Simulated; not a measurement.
The input, for the program:

```yaml
crystal:
  periodic: [false, false, false]
  atoms:
    - {symbol: B, position_ang: [0.000000, -0.138799, 1.515922]}
    - {symbol: Al, position_ang: [0.000000, 0.096806, -0.547327]}
    - {symbol: H, position_ang: [0.000000, -1.102664, -1.608146]}
basis:
  gaussian: {orbitals: cc-pVTZ}
magnetization: {spin_polarized: false, initial_magnetization: 3}
correlation: {active_space: {ras: {orbitals: [2, 3, 67], electrons: 7, max_holes: 2, max_particles: 2}, fixed_orbitals: true}}
output: {forces: true}
```

```sh
$ dft run in.yaml --threads 1 --pin off --events-out ev --progress --plain --max-ram 2393MiB
```

Log:

```
474 factors; integrals over basis functions are off by at most 1.1e-3 eV
mean field evaluation 1: about -7264.6843 eV, gradient 7.9e0 eV
mean field evaluation 2: about -7264.6876 eV, gradient 7.9e0 eV
mean field evaluation 4: about -7266.0193 eV, gradient 2.0e0 eV
mean field evaluation 8: about -7266.2894 eV, gradient 3.6e-1 eV
mean field evaluation 16: about -7266.2983 eV, gradient 2.3e-6 eV
mean field evaluation 32: about -7266.2976 eV, gradient 4.2e-1 eV
mean field -7266.29828601 eV, -267.0315367369 hartree, gradient 2.3e-6 eV, S^2 3.750000; 8 other end points of the search recorded, 0 dependent functions left out
reference -7266.29828601 eV, -267.0315367369 hartree; 11, 8 occupied and 67, 70 virtual orbitals, 474 factors
Error: with vectors over 128320 determinants and the model space of their search the run needs 2.66 GiB of the host's memory, and 2.33 GiB are given
refused for memory
```

The run gave no result to rely on (out of memory).

Ran on 1 thread of Arm Neoverse V1, shared host: 1.5 s wall, 0.13 GiB peak host memory.
